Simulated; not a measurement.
Species: CH3Cl, charge 0, singlet. CH3Cl (SMILES CCl).
B3LYP-D3(BJ)/def2-TZVP minimum from the program:
```
C
H 1 1.0858
H 1 1.0858 2 110.57
H 1 1.0858 2 110.57 3 -122.80
Cl 1 1.7944 2 108.35 3 118.60
```

Total energies in hartree. UHF or UKS for unpaired electrons; spin-orbit terms are left out. Cores are frozen in correlated methods. No relativity. Where a partner has so few electrons that a lower coupled-cluster level is exact, that level stands in.

```tsv
species	HF/cc-pV(T+d)Z	CCSD(T)/cc-pV(T+d)Z	HF/cc-pV(Q+d)Z	CCSD(T)/cc-pV(Q+d)Z	CCSDT(Q)/cc-pV(T+d)Z
1: CH3Cl (SMILES ClC)	-499.14866	-499.56846	-499.15509	-499.60467	-499.56981
2: C (triplet)	-37.69157	-37.78076	-37.69331	-37.78654	-37.78126
3: Cl (doublet)	-459.48556	-459.67356	-459.48916	-459.69449	-459.67440
4: H (doublet)	-0.49981	-0.49981	-0.49995	-0.49995	-0.49981
```

### Question
Work out the enthalpy of formation at 298 K (by atomisation, with harmonic B3LYP-D3(BJ) thermal terms and the atoms' measured values of the G2/97 table; no spin-orbit terms) in kJ/mol: take Hartree-Fock from cc-pV(Q+d)Z, extrapolate the CCSD(T) correlation energy as X^-3 (X = 3, 4), and add CCSDT(Q) - CCSD(T) in cc-pV(T+d)Z. The further terms named in the bracket sum to +0.59790 hartree. 1 hartree = 2625.5 kJ/mol.

### Answer

Species 1: correlation (64·(-0.44958) - 27·(-0.41980))/37 = -0.47131; step -0.00135; E1 = -499.15509 + (-0.47131) + (-0.00135) = -499.62775
Species 2: correlation (64·(-0.09323) - 27·(-0.08919))/37 = -0.09618; step -0.00050; E2 = -37.69331 + (-0.09618) + (-0.00050) = -37.78999
Species 3: correlation (64·(-0.20533) - 27·(-0.18800))/37 = -0.21798; step -0.00084; E3 = -459.48916 + (-0.21798) + (-0.00084) = -459.70798
Species 4: correlation (64·(0.00000) - 27·(0.00000))/37 = 0.00000; step +0.00000; E4 = -0.49995 + (0.00000) + (+0.00000) = -0.49995
+1·E1 -1·E2 -1·E3 -3·E4 +0.59790 = -0.03203 hartree = -84.1 kJ/mol. Measured: -19.7 kcal/mol, -82.6 kJ/mol (Active Thermochemical Tables 1.112 (ions: stationary electron), as tabulated in the package chemicals); atomic spin-orbit terms, which the calculations lack, would raise the computed values. The composite differs from it by -1.5 kJ/mol; core, relativistic and spin-orbit terms are not in it.
